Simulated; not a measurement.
in.yaml

```yaml
crystal:
  periodic: [false, false, false]
  atoms:
    - {symbol: Ge, position_ang: [0.003418, -0.020448, -0.000203]}
    - {symbol: H, position_ang: [-0.161457, 0.753045, -1.338471]}
    - {symbol: H, position_ang: [-0.084836, 0.720622, 1.353073]}
basis:
  gaussian: {orbitals: def2-SVP, fitting: {mean_field: def2-universal-jkfit}}
total_charge: 1
magnetization: {spin_polarized: false, initial_magnetization: 1}
correlation: {method: ccsdt_q_b, electrons: outside_noble_gas}
```

```sh
$ dft run in.yaml --threads 1 --pin off --events-out ev --progress --plain --max-ram 2393MiB
```

Output:

```
302 factors; integrals over basis functions are off by at most 3.9e-1 eV
mean field evaluation 1: about -56488.2014 eV, gradient 7.3e0 eV
mean field evaluation 2: about -56488.5627 eV, gradient 2.1e0 eV
mean field evaluation 4: about -56488.6093 eV, gradient 2.3e-1 eV
mean field evaluation 8: about -56488.5623 eV, gradient 2.1e0 eV
mean field evaluation 16: about -56486.3433 eV, gradient 6.6e-3 eV
mean field -56488.60975315 eV, -2075.9181190735 hartree, gradient 2.9e-6 eV, S^2 0.750000; 1 other end points of the search recorded, 0 dependent functions left out
determinant -56488.60975315 eV, -2075.9181190735 hartree, with singles and doubles -56490.83340515 eV, -2075.9998367771 hartree
determinant -56486.34330346 eV, -2075.8348285836 hartree, with singles and doubles -56488.91750467 eV, -2075.9294287332 hartree
14 core orbitals not correlated: weight in the atoms' cores, before any rotation towards them, 1.000 or more for the frozen orbitals, at most 0.000 for the correlated occupied ones
reference -56488.60975315 eV, -2075.9181190735 hartree; 3, 2 occupied and 25, 26 virtual orbitals, 302 factors
second order -1.64387978 eV of doubles, -0.02877339 eV of singles
cycle   1  -2.04446982 eV  change   -3.7e-1 eV  update   5.1e-2
cycle   2  -2.25159929 eV  change   -2.1e-1 eV  update   2.4e-2
cycle   3  -2.26808183 eV  change   -1.6e-2 eV  update   7.9e-3
cycle   4  -2.27197443 eV  change   -3.9e-3 eV  update   2.7e-3
cycle   5  -2.27103748 eV  change    9.4e-4 eV  update   1.0e-3
cycle   6  -2.27096336 eV  change    7.4e-5 eV  update   3.4e-4
cycle   7  -2.27116042 eV  change   -2.0e-4 eV  update   1.2e-4
cycle   8  -2.27113772 eV  change    2.3e-5 eV  update   4.7e-5
cycle   9  -2.27111498 eV  change    2.3e-5 eV  update   1.6e-5
cycle  10  -2.27112317 eV  change   -8.2e-6 eV  update   5.2e-6
cycle  11  -2.27112342 eV  change   -2.5e-7 eV  update   2.0e-6
cycle  12  -2.27112313 eV  change    2.9e-7 eV  update   1.0e-6
cycle  13  -2.27112220 eV  change    9.2e-7 eV  update   4.4e-7
cycle  14  -2.27112228 eV  change   -7.6e-8 eV  update   2.0e-7
perturbative correction -0.00049639 eV, -0.0000182420 hartree
Total energy: -56490.88137183 eV, -2076.0015995199 hartree
```

Ran on 1 thread of Arm Neoverse V1, shared host: 3 s wall, 0.1 GiB peak host memory.
